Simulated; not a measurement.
This script for a ranking of conformers of C₄H₉NO, SMILES CCCNC=O with the Python package of the program (0.2.0) holds a mistake.

`c4h9no.py`
```python
import dft as az
from rdkit import Chem
from rdkit.Chem import AllChem


def main() -> None:
    rd = Chem.AddHs(Chem.MolFromSmiles("CCCNC=O"))
    ids = list(AllChem.EmbedMultipleConfs(rd, numConfs=20, randomSeed=111, pruneRmsThresh=0.4))
    field = [energy for _, energy in AllChem.MMFFOptimizeMoleculeConfs(rd)]
    distinct = {round(e, 2): i for i, e in zip(ids, field)}
    chosen = sorted(distinct.items())[:3]
    found = []
    for force_field, index in chosen:
        molecule = az.Crystal.molecule()
        for atom, xyz in zip(rd.GetAtoms(), rd.GetConformer(index).GetPositions()):
            molecule = molecule.atom(atom.GetSymbol(), xyz.round(5).tolist())
        calculation = (
            molecule
            .basis(gaussian="cc-pVDZ")
            .correlation("mp2")
        )
        found.append(calculation.run().report["free_energy_ev"])
    print("conformer   MMFF (kcal/mol)   this level (eV)")
    for (force_field, index), e in zip(chosen, found):
        print(f"{index:9d} {force_field - chosen[0][0]:17.2f} {(e - min(found)):17.3f}")


if __name__ == "__main__":
    main()
```

```console
$ python c4h9no.py
Traceback (most recent call last):
  File "c4h9no.py", line 29, in <module>
    main()
    ~~~~^^
  File "c4h9no.py", line 19, in main
    .basis(gaussian="cc-pVDZ")
     ^^^^^
AttributeError: 'Crystal' object has no attribute 'basis'
```

What is wrong, and how is it mended?

The fault: settings are called on the crystal, without .calculation(). The correction:

```diff
--- before
+++ after
@@ -17,3 +17,3 @@
         calculation = (
-            molecule
+            molecule.calculation()
             .basis(gaussian="cc-pVDZ")
```

The mended script runs so:

```console
$ python c4h9no.py
conformer   MMFF (kcal/mol)   this level (eV)
        4              0.00             0.000
        6              0.27             0.016
        5              0.41             0.020
```

The conformers keep their force-field geometries. The whole script took 9.2 s on 1 thread of Arm Neoverse V2, on a shared host, peak memory 0.36 GiB.

(Lines on the test bed's own set-up are left out of the output.)
